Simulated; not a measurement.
Molecular dynamics, step by step

CH5F2N (SMILES N.FCF), closed shell, PBE0-D4/def2-SVP. Settings (timestep in fs, temperature in K; T counts 21 degrees of freedom):

```yaml
hamiltonian: {xc: pbe0, dispersion: d4}
md: {n_steps: 40, timestep: 1.0, temperature: 300, ensemble: nve, seed: 846, initial_velocities: maxwell_boltzmann}
```

Start (the SMILES describes the start alone):

```json
{"atom": "N1", "x (Å)": "-0.4732", "y (Å)": "-0.2066", "z (Å)": "-2.0081"}
{"atom": "H2", "x (Å)": "0.1024", "y (Å)": "0.5902", "z (Å)": "-2.2487"}
{"atom": "H3", "x (Å)": "-1.1642", "y (Å)": "0.1030", "z (Å)": "-1.3359"}
{"atom": "H4", "x (Å)": "0.1157", "y (Å)": "-0.8820", "z (Å)": "-1.5366"}
{"atom": "F5", "x (Å)": "0.7114", "y (Å)": "-1.1088", "z (Å)": "1.0769"}
{"atom": "C6", "x (Å)": "0.3301", "y (Å)": "0.1346", "z (Å)": "1.4486"}
{"atom": "F7", "x (Å)": "-1.0161", "y (Å)": "0.2189", "z (Å)": "1.3474"}
{"atom": "H8", "x (Å)": "0.6145", "y (Å)": "0.2920", "z (Å)": "2.4922"}
{"atom": "H9", "x (Å)": "0.7795", "y (Å)": "0.8588", "z (Å)": "0.7644"}
```

| step | time (fs) | potential energy less the start (meV) | kinetic energy (meV) | T (K) |
| --- | --- | --- | --- | --- |
| 0 | 0.00 | 0.0 | 271.4 | 300 |
| 2 | 2.00 | 63.3 | 212.2 | 235 |
| 4 | 4.00 | 115.7 | 161.0 | 178 |
| 6 | 6.00 | 91.8 | 180.9 | 200 |
| 8 | 8.00 | 150.3 | 127.1 | 140 |
| 10 | 10.00 | 103.0 | 170.8 | 189 |
| 12 | 12.00 | 88.7 | 185.3 | 205 |
| 14 | 14.00 | 128.0 | 148.3 | 164 |
| 16 | 16.00 | 109.8 | 164.3 | 182 |
| 18 | 18.00 | 136.7 | 137.5 | 152 |
| 20 | 20.00 | 173.9 | 103.2 | 114 |
| 22 | 22.00 | 116.1 | 157.1 | 174 |
| 24 | 24.00 | 127.4 | 148.2 | 164 |
| 26 | 26.00 | 107.9 | 168.1 | 186 |
| 28 | 28.00 | 57.0 | 214.7 | 237 |
| 30 | 30.00 | 132.8 | 144.6 | 160 |
| 32 | 32.00 | 115.9 | 157.5 | 174 |
| 34 | 34.00 | 146.0 | 128.7 | 142 |
| 36 | 36.00 | 190.9 | 86.6 | 96 |
| 38 | 38.00 | 122.1 | 150.6 | 166 |
| 40 | 40.00 | 148.6 | 127.0 | 140 |

Step 22, positions (Å) and forces (eV/Å):

```
atom       x       y       z      Fx      Fy      Fz
  N1  -0.476  -0.195  -2.124   0.224   0.711  -0.024
  H2  -0.040   0.644  -2.552  -0.248  -0.661   0.360
  H3  -1.252   0.169  -1.552   0.440  -0.281  -0.074
  H4   0.224  -0.602  -1.491  -0.392   0.195  -0.157
  F5   0.680  -1.105   1.159   0.805  -1.582  -0.455
  C6   0.329   0.131   1.424   0.918   0.954   0.558
  F7  -0.976   0.185   1.400  -2.052   0.409  -0.176
  H8   0.660   0.389   2.446   0.254   0.146  -0.028
  H9   0.746   0.803   0.653   0.052   0.108  -0.002
```

Step 28, positions (Å) and forces (eV/Å):

| atom | x | y | z | Fx | Fy | Fz |
| --- | --- | --- | --- | --- | --- | --- |
| N1 | -0.474 | -0.185 | -2.147 | -0.083 | 0.094 | -0.791 |
| H2 | -0.077 | 0.624 | -2.619 | 0.073 | -0.045 | 0.095 |
| H3 | -1.263 | 0.145 | -1.614 | -0.264 | 0.076 | 0.398 |
| H4 | 0.215 | -0.560 | -1.519 | 0.301 | -0.165 | 0.407 |
| F5 | 0.704 | -1.134 | 1.173 | 0.043 | 0.206 | -0.066 |
| C6 | 0.337 | 0.143 | 1.422 | 0.037 | -0.436 | -0.048 |
| F7 | -1.007 | 0.198 | 1.416 | 0.193 | 0.207 | 0.005 |
| H8 | 0.737 | 0.437 | 2.401 | -0.147 | 0.002 | 0.295 |
| H9 | 0.754 | 0.794 | 0.642 | -0.153 | 0.061 | -0.295 |

Step 36, positions (Å) and forces (eV/Å):

| atom | x | y | z | Fx | Fy | Fz |
| --- | --- | --- | --- | --- | --- | --- |
| N1 | -0.475 | -0.176 | -2.186 | -0.138 | -0.653 | -0.161 |
| H2 | -0.086 | 0.621 | -2.658 | 0.141 | 0.545 | -0.138 |
| H3 | -1.257 | 0.115 | -1.624 | -0.507 | 0.358 | 0.163 |
| H4 | 0.204 | -0.500 | -1.518 | 0.534 | -0.293 | 0.240 |
| F5 | 0.734 | -1.164 | 1.191 | -0.587 | 1.468 | 0.264 |
| C6 | 0.344 | 0.140 | 1.416 | -0.306 | 0.060 | -0.231 |
| F7 | -1.040 | 0.219 | 1.437 | 1.681 | -0.307 | 0.089 |
| H8 | 0.764 | 0.490 | 2.427 | -0.571 | -0.478 | -1.235 |
| H9 | 0.690 | 0.778 | 0.533 | -0.246 | -0.701 | 1.008 |

Last step (40):

N1  (-0.476, -0.178, -2.203)
H2  (-0.088, 0.668, -2.659)
H3  (-1.274, 0.147, -1.637)
H4  (0.237, -0.488, -1.527)
F5  (0.744, -1.163, 1.202)
C6  (0.335, 0.128, 1.406)
F7  (-1.038, 0.228, 1.448)
H8  (0.708, 0.464, 2.348)
H9  (0.640, 0.706, 0.557)
(Å)

The run took about 29 s on 4 CPU threads of an Arm Neoverse V1 (shared host).
